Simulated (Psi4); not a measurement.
# C5H10 (1-pentene) at wB97X-V/6-31G(d) (spherical functions)

What is the energy change on altering one bond length of C5H10 (1-pentene) at wB97X-V/6-31G* (spherical functions)? 

The calculation is run with Psi4 1.11.

1 further run of the same task is left out (set aside as unsound or not needed).

**1. Starting point**

C5H10: 15 atoms, total charge 0, spin state singlet. SMILES: `C=CCCC`. The shape is that of a PBE0-D4/def2-TZVP optimisation. This is one conformer, not always the lowest.

Bond lengths: C1–C2 1.326 Å, C2–C3 1.492 Å, C3–C4 1.529 Å, C4–C5 1.519 Å, C1–H6 1.084 Å, C1–H7 1.086 Å, C2–H8 1.090 Å, C3–H9 1.097 Å, C3–H10 1.095 Å, C4–H11 1.095 Å, C4–H12 1.096 Å, C5–H13 1.094 Å, C5–H14 1.092 Å, C5–H15 1.092 Å. Some angles: C1–C2–C3 125.5°, C2–C3–C4 113.0°, C3–C4–C5 113.2°, C1–C2–H8 118.8°, C3–C2–H8 115.7°, C2–C1–H6 121.7°, C2–C1–H7 121.3°, C2–C3–H9 108.9°, C2–C3–H10 109.6°, C4–C3–H9 108.6°.

**2. The energy at wB97X-V/6-31G(d) (spherical functions)**

job.inp reads:

```
memory 1.6 GB

molecule molecule1 {
  0 1
  C
  C 1 R2
  C 2 R3 1 A3
  C 3 R4 2 A4 1 D4
  C 4 R5 3 A5 2 D5
  H 1 R6 2 A6 3 D6
  H 1 R7 6 A7 2 D7
  H 2 R8 1 A8 6 D8
  H 3 R9 2 A9 8 D9
  H 3 R10 9 A10 2 D10
  H 4 R11 5 A11 3 D11
  H 4 R12 11 A12 3 D12
  H 5 R13 4 A13 11 D13
  H 5 R14 13 A14 4 D14
  H 5 R15 14 A15 13 D15

  R2 = 1.325553
  R3 = 1.492027
  A3 = 125.47716
  R4 = 1.52928
  A4 = 113.01307
  D4 = -119.8272
  R5 = 1.518528
  A5 = 113.18954
  D5 = 65.65208
  R6 = 1.083901
  A6 = 121.70444
  D6 = 179.91872
  R7 = 1.086003
  A7 = 116.9802
  D7 = -179.72957
  R8 = 1.089913
  A8 = 118.80847
  D8 = 0.58626
  R9 = 1.096745
  A9 = 108.88402
  D9 = -61.27557
  R10 = 1.095479
  A10 = 106.79334
  D10 = 118.23542
  R11 = 1.094605
  A11 = 109.73623
  D11 = -121.66922
  R12 = 1.096119
  A12 = 106.13756
  D12 = -117.16711
  R13 = 1.093913
  A13 = 110.92142
  D13 = -61.46489
  R14 = 1.092458
  A14 = 107.38149
  D14 = 121.77006
  R15 = 1.092318
  A15 = 108.00929
  D15 = -115.95771
  symmetry c1
}

set {
  basis                6-31G*
  puream               true
  e_convergence        1e-09
  d_convergence        1e-08
  scf_type             pk
  dft_radial_points    99
  dft_spherical_points 590
}

result = energy('wb97x-v')
```

The run is started by

```
$ psi4 -n 1 job.inp job.out
```

job.out, shortened:

```text
[...]
  Running in c1 symmetry.
[...]
  Nuclear repulsion =  174.111517287445622
[...]
  Multiplicity = 1
[...]
  Nalpha       = 20
  Nbeta        = 20
[...]
    Number of basis functions: 90
[...]
   @RKS iter   1:  -196.29214193412292   -7.48560e-01   6.16267e-03 ADIIS/DIIS
[...]
   @RKS iter  12:  -196.46903443246185   -1.33582e-12   2.66845e-09 DIIS
[...]
    Orbital Energies [Eh]
    ---------------------
    Doubly Occupied:
       1A    -10.273689     2A    -10.269217     3A    -10.268260
       4A    -10.261557     5A    -10.254783     6A     -0.940068
       7A     -0.878466     8A     -0.803568     9A     -0.713206
      10A     -0.667293    11A     -0.572170    12A     -0.564469
      13A     -0.548796    14A     -0.507386    15A     -0.488208
      16A     -0.451692    17A     -0.446616    18A     -0.429978
      19A     -0.420793    20A     -0.348085
[...]
  @RKS Final Energy:  -196.46903443246185
   => Energetics <=
    Nuclear Repulsion Energy =            174.1115172874456221
    One-Electron Energy =                -607.2110316426485497
    Two-Electron Energy =                 257.3597730402609614
    DFT Exchange-Correlation Energy =     -20.8837194865174460
    Empirical Dispersion Energy =           0.0000000000000000
    VV10 Nonlocal Energy =                  0.1544263689975904
    Total Energy =                       -196.4690344324618252
[...]
 Multipole Moments:
 ------------------------------------------------------------------------------------
     Multipole            Electronic (a.u.)      Nuclear  (a.u.)        Total (a.u.)
 ------------------------------------------------------------------------------------
 L = 1.  Multiply by 2.5417464519 to convert [e a0] to [Debye]
 Dipole X            :          2.0051519           -2.0035898            0.0015621
 Dipole Y            :          1.1639063           -1.1903722           -0.0264659
 Dipole Z            :         -0.7816191            0.9027355            0.1211164
 Magnitude           :                                                    0.1239841
[...]
```

Wall time 5.6 min (1 thread of Intel Xeon Platinum 8488C (Sapphire Rapids), shared host); peak memory 1.1 GiB.

**3. The distorted shape at the same level**

input.in reads:

```
memory 1.6 GB

molecule molecule1 {
  0 1
  C     -0.519669     1.681723     1.682958
  C     -0.106700     0.249500     1.363600
  C      0.933300    -0.151100     0.371600
  C      0.382800    -1.036500    -0.747200
  C     -0.616700    -0.321100    -1.638900
  H     -1.286169     1.903423     2.416558
  H     -0.053469     2.527623     1.186458
  H     -0.605200    -0.569000     1.882700
  H      1.728400    -0.698400     0.892300
  H      1.394800     0.744600    -0.058300
  H      1.219900    -1.402800    -1.349900
  H     -0.084500    -1.923400    -0.303900
  H     -0.157700     0.545800    -2.123100
  H     -1.472200     0.041100    -1.064100
  H     -0.992400    -0.981000    -2.424100
  units angstrom
  symmetry c1
}

set globals {
  basis                6-31G*
  reference            rks
  puream               true
  e_convergence        1e-09
  d_convergence        1e-08
  scf_type             pk
  dft_radial_points    99
  dft_spherical_points 590
}

e, wfn = energy("wb97x-v", return_wfn=True)
print_variables()
```

The run is started by

```
$ psi4 -n 1 input.in input.out
```

input.out, shortened:

```text
[...]
  Running in c1 symmetry.
[...]
  Nuclear repulsion =  170.407540140234090
[...]
  Multiplicity = 1
[...]
  Nalpha       = 20
  Nbeta        = 20
[...]
    Number of basis functions: 90
[...]
   @RKS iter   1:  -196.28226217026079   -1.01432e+00   5.73703e-03 DIIS/ADIIS
[...]
   @RKS iter  12:  -196.43771775811462   -6.39488e-12   6.14577e-09 DIIS
[...]
    Orbital Energies [Eh]
    ---------------------
    Doubly Occupied:
       1A    -10.301917     2A    -10.287388     3A    -10.273700
       4A    -10.270403     5A    -10.255005     6A     -0.934925
       7A     -0.858066     8A     -0.795654     9A     -0.719329
      10A     -0.672159    11A     -0.564575    12A     -0.561242
      13A     -0.543302    14A     -0.504786    15A     -0.483799
      16A     -0.459980    17A     -0.446279    18A     -0.428849
      19A     -0.426616    20A     -0.318679
[...]
  @RKS Final Energy:  -196.43771775811462
   => Energetics <=
    Nuclear Repulsion Energy =            170.4075401402340901
    One-Electron Energy =                -599.7995275381119882
    Two-Electron Energy =                 253.5950686768047717
    DFT Exchange-Correlation Energy =     -20.7953949277176449
    Empirical Dispersion Energy =           0.0000000000000000
    VV10 Nonlocal Energy =                  0.1545958906761249
    Total Energy =                       -196.4377177581146157
[...]
 Multipole Moments:
 ------------------------------------------------------------------------------------
     Multipole            Electronic (a.u.)      Nuclear  (a.u.)        Total (a.u.)
 ------------------------------------------------------------------------------------
 L = 1.  Multiply by 2.5417464519 to convert [e a0] to [Debye]
 Dipole X            :          0.4423945           -0.3648838            0.0775107
 Dipole Y            :          0.3921966           -0.5274200           -0.1352235
 Dipole Z            :          2.3433971           -2.4155692           -0.0721721
 Magnitude           :                                                    0.1717618
[...]
```

Run time: 6 min. Hardware: 1 thread of Intel Xeon Platinum 8488C (Sapphire Rapids), shared host; peak memory 1.1 GiB.

**4. Summary of results**

At wB97X-V/6-31G* (spherical functions):

| quantity | value |
| --- | --- |
| first shape: total energy | -196.46903 Eh |
| first shape: dipole moment | 0.32 D |
| first shape: HOMO energy | -9.47 eV |
| first shape: LUMO energy | 3.28 eV |
| first shape: HOMO–LUMO gap | 12.75 eV |
| distorted shape: total energy | -196.43772 Eh |
| distorted shape: dipole moment | 0.44 D |
| distorted shape: HOMO energy | -8.67 eV |
| distorted shape: LUMO energy | 2.20 eV |
| distorted shape: HOMO–LUMO gap | 10.87 eV |
| energy change with the C1–C2 bond stretched from 1.326 to 1.524 Å | 0.852 eV |

With the C1–C2 bond stretched from 1.326 to 1.524 Å the energy rises by 0.85 eV (82.2 kJ/mol). The first shape isn't relaxed at this level, so the change isn't measured from a minimum.
